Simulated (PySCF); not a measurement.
Constitutional and geometric isomers with formula C3H9N. Gas-phase values, no solvent. One relaxed conformer stands for each flexible species; it need not be the lowest. Strings in code marks are SMILES.

Method: B3LYP-D3(BJ)/def2-TZVP in PySCF. B3LYP has the VWN-RPA correlation part, as in Gaussian. Excitations are Tamm–Dancoff values on a coarser integration grid. The basis has no diffuse functions, so Rydberg states are missing or too high.

```json
[
 {"species": "`CN(C)C`", "T1 excitation (TDA) (eV)": "5.61", "HOMO–LUMO gap (eV)": "6.77"},
 {"species": "`CNCC` (C–C–N–C torsion 64°)", "T1 excitation (TDA) (eV)": "5.57", "HOMO–LUMO gap (eV)": "6.87"},
 {"species": "`CCCN` (C–C–C–N torsion -63°, C–C–N–H torsion 62°)", "T1 excitation (TDA) (eV)": "5.82", "HOMO–LUMO gap (eV)": "7.22"},
 {"species": "`CC(C)N` (C–C–N–H torsion 62°)", "T1 excitation (TDA) (eV)": "5.87", "HOMO–LUMO gap (eV)": "7.24"}
]
```
